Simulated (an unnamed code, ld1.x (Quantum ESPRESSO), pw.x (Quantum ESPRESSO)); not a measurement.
# At: does the TM potential hold in the solid?

* Element: astatine (At)
* Generator: ld1.x (Quantum ESPRESSO) 7.5
* Type: norm-conserving Troullier–Martins (Kleinman–Bylander form)
* Functional: LDA (PW92)
* Relativity: scalar-relativistic
* Frozen core: [Xe] 4f14 5d10
* Valence charge: 7
* Reference configuration: 6s2 6p5
* Partial waves: 6p (bound): rc 2.15 bohr; 6s (bound): rc 1.80 bohr
* Local potential: the s channel
* Core correction: a·sin(br)/r model core inside 1.70 bohr

Crystal test: diamond At in pw.x 7.5, no spin, 8³ k-points, Fermi–Dirac smearing 0.01 Ry, cutoffs 70/280 Ry. The reference is all-electron LAPW (unnamed code) with the same functional, mesh and smearing; V0 and B0 come from Birch–Murnaghan fits to the pressures at five volumes. Errors are pseudo minus all-electron; Δ is the rms difference of the E(V) curves that follow from these fits, minima aligned, over ±6 % about the mean V0. Mesh and smearing are coarse, so the numbers serve the comparison and aren't converged zero-temperature values; the lattice is a test structure that the element need not adopt.

```csv
V (Å³/atom),P all-electron (GPa),P pseudo (GPa)
57.437,0.88,-3.89
58.949,0.41,-3.88
60.460,0.01,-3.86
61.971,-0.34,-3.83
63.483,-0.63,-3.79
```

All-electron: a0 = 7.851 Å (V0 = 60.49 Å³/atom), B0 = 14.9 GPa.

Pseudopotential: mean pressure error (GPa): -3.92. The pressure does not cross zero within the volumes sampled, so no fit is given. This is a poor potential for the solid. The pseudo pressure rises with volume over the whole range, a mechanical instability.

Task: At the middle volume, how do free energy and pressure move when the wave cutoff is lowered (ecutrho kept at four times it)?

Result:

| cutoff (Ry) | shift of F (meV/atom) | shift of P (GPa) |
| --- | --- | --- |
| 32 | +76.6 | -1.01 |
| 42 | +21.1 | +0.02 |
| 56 | +9.3 | -0.10 |

The run at the middle volume (29 k-points, 8 iterations) took about 42 s on one core of a shared host (Neoverse-V2, 32 threads, 247 GiB, load 12).
